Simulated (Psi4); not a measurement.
# SiH2 (SMILES [SiH2]): TPSS/cc-pVTZ (sweep point 7)

Aim: the vertical ionisation energy of SiH2 at TPSS/cc-pVTZ (sweep point 7), from 2 runs. 

The results are computed with Psi4 1.11.

4 further runs of the same task are left out: 4 set aside as unsound or not needed.

## 1. Starting point

SiH2: 3 atoms, total charge 0, spin state singlet. SMILES: `[SiH2]`. Geometry: relaxed at PBE0-D4/def2-TZVP.

Bond lengths: Si1–H2 1.525 Å, Si1–H3 1.525 Å. Angles: H2–Si1–H3 91.2°.

## 2. A single-point energy at TPSS/cc-pVTZ (sweep point 7)

h2si.py

```python
import psi4

psi4.set_memory(1600000000)
psi4.set_num_threads(1)
psi4.core.set_output_file('h2si.out', False)

molecule = psi4.geometry("""
0 1
Si    -0.491200     0.468600    -0.213600
H      0.840300     0.578600     0.522500
H     -0.349100    -1.047200    -0.308900
units angstrom
symmetry c1
""")

psi4.set_options(dict(basis='cc-pVTZ', puream=True, scf_type='pk', dft_radial_points=150, dft_spherical_points=974))

E, wfn = psi4.energy('tpss', molecule=molecule, return_wfn=True)
print(f'total energy {E:.8f} hartree = {E * 27.211386:.5f} eV')
```

The run is started by

```console
$ python h2si.py
```

h2si.out:

```text
[...]
  Running in c1 symmetry.
[...]
  Nuclear repulsion =    9.956246036569164
[...]
  Multiplicity = 1
[...]
  Nalpha       = 8
  Nbeta        = 8
[...]
    Number of basis functions: 62
[...]
   @RKS iter   1:  -290.60803195020549   -3.10189e-01   4.25129e-03 DIIS/ADIIS
[...]
   @RKS iter   6:  -290.64289362138322   -4.12391e-07   5.87719e-07 DIIS
[...]
    Orbital Energies [Eh]
    ---------------------
    Doubly Occupied:
       1A    -65.718881     2A     -5.135246     3A     -3.518208
       4A     -3.507235     5A     -3.503947     6A     -0.469076
       7A     -0.299845     8A     -0.219315
[...]
  @RKS Final Energy:  -290.64289362138322
   => Energetics <=
    Nuclear Repulsion Energy =              9.9562460365691638
    One-Electron Energy =                -421.7418088327228816
    Two-Electron Energy =                 142.7332098636122169
    DFT Exchange-Correlation Energy =     -21.5905406888416991
    Empirical Dispersion Energy =           0.0000000000000000
    VV10 Nonlocal Energy =                  0.0000000000000000
    Total Energy =                       -290.6428936213832230
[...]
 Multipole Moments:
 ------------------------------------------------------------------------------------
     Multipole            Electronic (a.u.)      Nuclear  (a.u.)        Total (a.u.)
 ------------------------------------------------------------------------------------
 L = 1.  Multiply by 2.5417464519 to convert [e a0] to [Debye]
 Dipole X            :         -1.3360521            1.3986185            0.0625663
 Dipole Y            :          1.1792287           -1.2344223           -0.0551935
 Dipole Z            :          0.0000000            0.0000000            0.0000000
 Magnitude           :                                                    0.0834318
[...]
```

The script printed:

```text
total energy -290.64289362 hartree = -7908.79597 eV
```

Wall time 20 s (1 thread of Intel Xeon Platinum 8375C at 2.90GHz (Ice Lake), shared host); peak memory 1.4 GiB.

## 3. The doublet cation at the same level

h2si.py

```python
import psi4

psi4.set_memory('1600 MB')
psi4.set_num_threads(1)
psi4.set_output_file('run.log', False)

molecule = psi4.geometry("""
1 2
Si    -0.491200     0.468600    -0.213600
H      0.840300     0.578600     0.522500
H     -0.349100    -1.047200    -0.308900
units angstrom
symmetry c1
""")

psi4.set_options({
    'basis': 'cc-pVTZ',
    'reference': 'uks',
    'puream': True,
    'scf_type': 'pk',
    'dft_radial_points': 150,
    'dft_spherical_points': 974,
    'maxiter': 150,
})

e_tot = psi4.energy("TPSS", molecule=molecule)
print('E =', round(e_tot, 9))
```

The run is started by

```console
$ python h2si.py
```

run.log:

```text
[...]
  Running in c1 symmetry.
[...]
  Nuclear repulsion =    9.956246036569164
[...]
  Multiplicity = 2
[...]
  Nalpha       = 8
  Nbeta        = 7
[...]
    Number of basis functions: 62
[...]
   @UKS iter   1:  -290.27415895536296    2.36844e-02   3.33080e-03 DIIS/ADIIS
[...]
   @UKS iter   8:  -290.29941262414889   -1.19470e-08   1.04195e-07 DIIS
[...]
   @S^2 Observed:                7.536057405E-01
[...]
    Orbital Energies [Eh]
    ---------------------
    Alpha Occupied:
       1A    -66.070905     2A     -5.482185     3A     -3.864942
       4A     -3.856529     5A     -3.850917     6A     -0.773257
       7A     -0.585982     8A     -0.547972
    Alpha Virtual:
       9A     -0.425666    10A     -0.270338    11A     -0.196852
      12A     -0.100866    13A     -0.093468    14A     -0.086110
      15A     -0.080285    16A     -0.030594    17A     -0.024950
      18A      0.001388    19A      0.069040    20A      0.123330
      21A      0.159125    22A      0.221299    23A      0.440188
      24A      0.486891    25A      0.503138    26A      0.527607
[...]
  @UKS Final Energy:  -290.29941262414889
   => Energetics <=
    Nuclear Repulsion Energy =              9.9562460365691638
    One-Electron Energy =                -416.5228630907955676
    Two-Electron Energy =                 137.5974267080489710
    DFT Exchange-Correlation Energy =     -21.3302222779714299
    Empirical Dispersion Energy =           0.0000000000000000
    VV10 Nonlocal Energy =                  0.0000000000000000
    Total Energy =                       -290.2994126241488857
[...]
 Multipole Moments:
 ------------------------------------------------------------------------------------
     Multipole            Electronic (a.u.)      Nuclear  (a.u.)        Total (a.u.)
 ------------------------------------------------------------------------------------
 L = 1.  Multiply by 2.5417464519 to convert [e a0] to [Debye]
 Dipole X            :         -1.4537139            1.3986185           -0.0550954
 Dipole Y            :          1.2830530           -1.2344223            0.0486308
 Dipole Z            :         -0.0000000            0.0000000           -0.0000000
 Magnitude           :                                                    0.0734878
[...]
```

The script printed:

```text
E = -290.299412624
```

Run time: 41 s. Hardware: 1 thread of Intel Xeon Platinum 8375C at 2.90GHz (Ice Lake), shared host; peak memory 1.4 GiB.

## 4. What came out

Level: TPSS/cc-pVTZ (sweep point 7).

```
                                          quantity          value
                        singlet SiH2: total energy  -290.64289 Eh
                       singlet SiH2: dipole moment         0.21 D
                         singlet SiH2: HOMO energy       -5.97 eV
                         singlet SiH2: LUMO energy       -3.88 eV
                       singlet SiH2: HOMO–LUMO gap        2.08 eV
                      doublet cation: total energy  -290.29941 Eh
doublet cation: HOMO energy (highest over α and β)      -14.91 eV
 doublet cation: LUMO energy (lowest over α and β)      -12.70 eV
                              doublet cation: ⟨S²⟩          0.754
vertical ionisation energy (to the doublet cation)       9.347 eV
```

In words: The vertical ionisation energy comes to 9.35 eV (902 kJ/mol). The negative HOMO energy of the first species, 5.97 eV, lies 3.38 eV below that difference.
